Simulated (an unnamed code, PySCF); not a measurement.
System: BO2, charge 0, multiplicity 2. It need not be the lowest isomer of its formula. 
Geometry from a B3LYP-D3(BJ)/def2-TZVP (unnamed code) optimisation:
```xyz
3

O      0.0000     0.0000    -1.2612
B      0.0000     0.0000     0.0000
O      0.0000     0.0000     1.2612
```
Charge 0, spin multiplicity 2.
Markedly spin-contaminated UHF reference, which strains HF, MP2 and, less, CCSD(T): [O]B=O.

Property: enthalpy of formation at 298 K (from the atomisation energy, B3LYP-D3(BJ)/def2-TZVP harmonic zero-point and thermal terms from PySCF, and the atoms' enthalpies of formation in the G2/97 table, which holds older values for B and Si; no spin-orbit terms, and no core term in the frozen-core levels), in kcal/mol. Cores are frozen in the correlated levels unless marked. Open shells are spin-unrestricted. Spin-orbit coupling is left out. Non-relativistic unless marked X2C. The coupled-cluster limit lacks core correlation, which all-electron functionals hold. Basis-set limits of correlation are two-point, X^-3; Hartree-Fock from the larger set.

```
level                                program  enthalpy of formation at 298 K (kcal/mol)  minus last row
----------------------------  --------------  -----------------------------------------  --------------
HF/cc-pVTZ                           unnamed                                       45.5           108.3
HF/cc-pVQZ                           unnamed                                       44.8           107.6
SVWN5/def2-TZVPD                     unnamed                                     -137.3           -74.5
PBE/def2-TZVPD                       unnamed                                      -90.9           -28.1
PBE-D3(BJ)/def2-TZVPD        unnamed + dftd3                                      -91.6           -28.8
BLYP-D3(BJ)/def2-TZVPD       unnamed + dftd3                                      -83.9           -21.1
revPBE-D4/def2-TZVPD         unnamed + dftd4                                      -77.6           -14.8
B97M-V/def2-TZVPD                    unnamed                                      -73.9           -11.1
PBE0/def2-SVP                        unnamed                                      -74.4           -11.6
BHLYP-D3(BJ)/def2-TZVPD      unnamed + dftd3                                      -43.4            19.4
BHLYP/def2-TZVPD                     unnamed                                      -42.5            20.3
r2SCANh-D4/def2-TZVPD        unnamed + dftd4                                      -68.9            -6.1
r2SCAN0-D4/def2-TZVPD        unnamed + dftd4                                      -57.5             5.3
CAM-B3LYP-D4/def2-TZVPD      unnamed + dftd4                                      -69.7            -6.9
B2GP-PLYP-D3(BJ)/def2-TZVPD  unnamed + dftd3                                      -61.9             0.9
PBE-QIDH/def2-TZVPD                  unnamed                                      -57.4             5.4
MP2/6-31G*                           unnamed                                      -51.8            11.0
CCSD/6-31G*                          unnamed                                      -37.4            25.4
CCSD/cc-pVTZ                         unnamed                                      -42.4            20.4
X2C-CCSD(T)/cc-pVTZ-DK               unnamed                                      -51.8            11.0
CCSD(T)/CBS(cc-pVTZ,cc-pVQZ)         unnamed                                      -62.8             0.0
```
